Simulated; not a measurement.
Run this with the DFT code, driven from Python and show what comes out.

`c5h10s.py`:
```python
"""Rank force-field conformers of C5H10S by single points."""

import dft as az
from rdkit import Chem
from rdkit.Chem import AllChem

params = {
    "basis": "def2-SVP",
    "functional": "b3lyp",
}

rd = Chem.AddHs(Chem.MolFromSmiles("CSCC1CC1"))
ids = list(AllChem.EmbedMultipleConfs(rd, numConfs=20, randomSeed=547, pruneRmsThresh=0.4))
field = [energy for _, energy in AllChem.MMFFOptimizeMoleculeConfs(rd)]
distinct = {round(e, 2): i for i, e in zip(ids, field)}
chosen = sorted(distinct.items())[:3]
found = []
for force_field, index in chosen:
    c5h10s = az.Crystal.molecule()
    for atom, xyz in zip(rd.GetAtoms(), rd.GetConformer(index).GetPositions()):
        c5h10s = c5h10s.atom(atom.GetSymbol(), xyz.round(5).tolist())
    calc = c5h10s.calculation()
    calc = calc.basis(gaussian=params["basis"])
    calc = calc.functional(params["functional"])
    calc = calc.accuracy("medium")
    calc = calc.scf(lower_state_search="off")
    found.append(calc.run(threads=1, backend="cpu").report["free_energy_ev"])
print("conformer   MMFF (kcal/mol)   this level (kcal/mol)")
for (force_field, index), e in zip(chosen, found):
    print(f"{index:9d} {force_field - chosen[0][0]:17.2f} {23.060548 * (e - min(found)):17.3f}")
```

```console
$ python c5h10s.py
conformer   MMFF (kcal/mol)   this level (kcal/mol)
        6              0.00             0.570
        9              0.08             0.000
        7              0.44             0.716
```

Reading the output:
- The settings weren't tested for convergence.
- The conformers keep their force-field geometries.
- b3lyp holds the VWN-RPA fit, as in Gaussian; the form of ORCA and Turbomole is b3lyp5.
- Run time: 13 s on 1 thread of Arm Neoverse V1, with other jobs on the host, peak memory 0.4 GiB.

(Lines on the test bed's own set-up are left out of the output.)
